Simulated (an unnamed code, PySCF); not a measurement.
Gas-phase reaction (SMILES): CCC [propane] -> [CH2]C + [CH3] (CH3); the C-C bond at the site shown breaks (other sites are not compared here).

Geometries: B3LYP-D3(BJ)/def2-TZVP minima from the unnamed code. Correlated levels leave the core frozen unless marked. Open shells are spin-unrestricted. Spin-orbit coupling is left out. Non-relativistic. CBS(X,Y): correlation extrapolated as X^-3; Hartree-Fock from the larger set. The bracket is a focal-point correction in the basis named. Thermal terms are rigid-rotor harmonic-oscillator values from B3LYP-D3(BJ) frequencies (PySCF) at 298.15 K and 1 atm. 1 Eh = 627.5095 kcal/mol. Electronic entropy comes from spin alone.

| species | E, RI-MP2/CBS(cc-pVTZ,cc-pVQZ)+[CCSD(T)-MP2]/cc-pVTZ (unnamed code) (Eh) | E, wB97X-V/def2-TZVPD (unnamed code) (Eh) | H - E (Eh) | G - E (Eh) |
|---|---|---|---|---|
| CCC | -118.97835 | -119.14659 | 0.10859 | 0.07813 |
| [CH2]C | -79.04361 | -79.15680 | 0.06403 | 0.03493 |
| [CH3] (CH3) | -39.78133 | -39.83594 | 0.03371 | 0.01164 |

Q: Work out ΔE and ΔH, ΔG, ΔS and the equilibrium constant at 298.15 K at the first level, then ΔH at the second.

A: 
1. ΔE = [(-79.04361) + (-39.78133)] - [(-118.97835)] = 0.15341 Eh = 96.3 kcal/mol at RI-MP2/CBS(cc-pVTZ,cc-pVQZ)+[CCSD(T)-MP2]/cc-pVTZ.
2. The terms H - E add up to -0.01085 Eh, so ΔH = (0.15341 + (-0.01085))×627.5095 = 89.5 kcal/mol.
3. The terms G - E add up to -0.03156 Eh, so ΔG = 76.5 kcal/mol, and ΔS = (-0.01085 - (-0.03156))×627509.5/298.15 = 43.6 cal/(mol K).
4. log10 K = -ΔG/(RT ln 10) = -56.1, with RT ln 10 = 1.3642 kcal/mol.
5. With ΔH and ΔS taken as constant, ΔG changes sign near ΔH/ΔS = 2050 K, a rough figure that leaves out heat capacities.
6. At wB97X-V/def2-TZVPD the same steps give ΔE = 96.5 and ΔH = 89.7 kcal/mol, a shift of +0.2 from the first level.
7. Tabulated enthalpies of formation (CCC -24.9 kcal/mol, ATcT 1.112; [CH2]C 28.9 kcal/mol, G2/97 table; [CH3] (CH3) 35.0 kcal/mol, ATcT 1.112) give ΔH = 88.8, so the errors are +0.7 and +0.9 kcal/mol; the tables hold anharmonic motion, scalar relativity, spin-orbit effects, which both levels lack, and core correlation, which the frozen-core level lacks. G2/97 and CRC values are older and not checked against later work.
